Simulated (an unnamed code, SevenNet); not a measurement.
Enthalpy of formation of CaCl2 (Pnnm, No. 58) at several levels of theory

No measured value is used here. The values are static 0 K energies relative to fcc Ca and Cl2 gas, with no zero-point or thermal part.

```json
[
 {"level (code)": "SevenNet-0 (SevenNet)", "value (eV/atom)": "-2.494"},
 {"level (code)": "LDA (unnamed code)", "value (eV/atom)": "-2.628"},
 {"level (code)": "PBE (unnamed code)", "value (eV/atom)": "-2.449"},
 {"level (code)": "PBEsol (unnamed code)", "value (eV/atom)": "-2.464"},
 {"level (code)": "PBE-D4 (unnamed code)", "value (eV/atom)": "-2.605"},
 {"level (code)": "r²SCAN (unnamed code)", "value (eV/atom)": "-2.739"},
 {"level (code)": "r²SCAN+rVV10 (unnamed code)", "value (eV/atom)": "-2.798"}
]
```

SevenNet-0: a reference is a gas molecule, outside the model's training data. Each level is taken at its own relaxed cell. PBE-D4: an interatomic distance lies near a switch of the dispersion term, which can move the relaxed cell. The unnamed code's density-functional and Hartree–Fock values are scalar-relativistic unless marked +SOC, with PAW data made under PBE.

Machine-learned potentials (SevenNet-0) are trained on DFT data, which may include these solids.

The unnamed code is an electronic-structure program.
